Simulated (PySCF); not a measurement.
Static polarisabilities and like-pair C6 coefficients by linear response at PBE0/aug-cc-pVTZ (PySCF, frozen core in the response, non-relativistic, gas phase), PBE0-D3(BJ)/def2-TZVP geometries, one conformer each; atomic units unless stated.

```json
{"label": "P", "species": "`CC(=O)O` (C2H4O2)", "α": "34.0", "C6": "543.2"}
{"label": "Q", "species": "`CC(C)(Cl)Cl` (C3H6Cl2)", "α": "67.2", "C6": "1923"}
{"label": "R", "species": "`C(CC)F` (C3H7F)", "α": "41.1", "C6": "788.6"}
{"label": "S", "species": "`ClC(Cl)CC` (C3H6Cl2)", "α": "67.3", "C6": "1931"}
```

Question: Estimate the unlike-pair coefficients by the rule C6(AB) = 2·C6(AA)·C6(BB) / [C6(AA)·αB/αA + C6(BB)·αA/αB], and compare with the geometric mean.

Answer: 
```tsv
pair	combination rule	geometric mean	ratio
PQ	1021	1022	0.999
PR	654.5	654.5	1.000
PS	1023	1024	0.999
QR	1230	1231	0.999
QS	1927	1927	1.000
RS	1233	1234	0.999
```

The rule is exact for one-pole polarisabilities and never exceeds the geometric mean; the two meet where both partners have the same effective excitation energy. These unlike-pair values are estimates, not computed integrals.

Cost: 4 timed runs behind this (TDDFT PBE0/aug-cc-pVTZ; inputs of 8 to 11 atoms) needed 27 to 73 s of wall time each, on one thread of various AMD EPYC, Arm Neoverse and Intel Xeon processors. The hosts were shared with other jobs, which can slow a run.
